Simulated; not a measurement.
in.yaml

```yaml
crystal:
  periodic: [false, false, false]
  atoms:
    - {symbol: O, position_ang: [0.000000, -0.840051, 1.630592]}
    - {symbol: Ge, position_ang: [0.000000, 0.254500, 0.376244]}
    - {symbol: Si, position_ang: [0.000000, -0.242609, -1.929541]}
    - {symbol: H, position_ang: [0.000000, 1.753269, 0.767147]}
basis:
  gaussian: {orbitals: def2-SVP}
total_charge: 1
magnetization: {spin_polarized: false, initial_magnetization: 4}
correlation: {active_space: {window: {electrons: 6, orbitals: 6}, states: [{multiplicity: 5, weights: []}]}}
accuracy: high
```

```sh
$ dft run in.yaml --threads 1 --pin off --events-out ev --progress --plain --max-ram 2393MiB
```

Task: One thing in this input was set wrong on purpose, beside settings that are merely unusual. What is the gravest fault, and what does the program do?

Result: Impossible set of states or weights. How the run ends: refused.
```
Error: set 0 has no weights, but each of its states needs one positive weight
```

Timing: the run behind this (4 atoms in its input) lasted 0.03 s of wall time on one thread of Arm Neoverse V1. The host was shared, so the time is rough. The program was a development build.
